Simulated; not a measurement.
Breaking the Si1–O2 bond in SiO (multiplicity 1 held). Energies count from the point at 1.513 Å.


R- and RO- levels are restricted; in cc, def2 and unpolarised 6-31G sets they are followed outwards from rest. Active spaces are followed from rest. Levels need not reach the same state.

Frozen-core correlation.

Codes used: the program.

R-PBE/cc-pV(T+d)Z gives 1018.5 kJ/mol for the energy at R = 6.053 Å.

Task: Predict the shift from PBE, with its sign, for: R-r2SCAN/cc-pV(T+d)Z, R-wB97X-V/cc-pV(T+d)Z, R-MP2/cc-pV(T+d)Z, SC-NEVPT2 on CASSCF(10,8)/cc-pV(T+d)Z, FIC-MRCISD+Q on CASSCF(10,8)/cc-pV(T+d)Z.

Result: R-r2SCAN/cc-pV(T+d)Z 91.3; R-wB97X-V/cc-pV(T+d)Z 129.9; R-MP2/cc-pV(T+d)Z 203.5; SC-NEVPT2 on CASSCF(10,8)/cc-pV(T+d)Z -256.5; FIC-MRCISD+Q on CASSCF(10,8)/cc-pV(T+d)Z -254.6 kJ/mol. 3 of 5 lie above PBE; the widest gap is to SC-NEVPT2 on CASSCF(10,8)/cc-pV(T+d)Z.

Doubts at one or more of the structures used: a restricted determinant that unrestricted orbitals would lower (R-PBE/cc-pV(T+d)Z, R-r2SCAN/cc-pV(T+d)Z, R-wB97X-V/cc-pV(T+d)Z, R-MP2/cc-pV(T+d)Z).
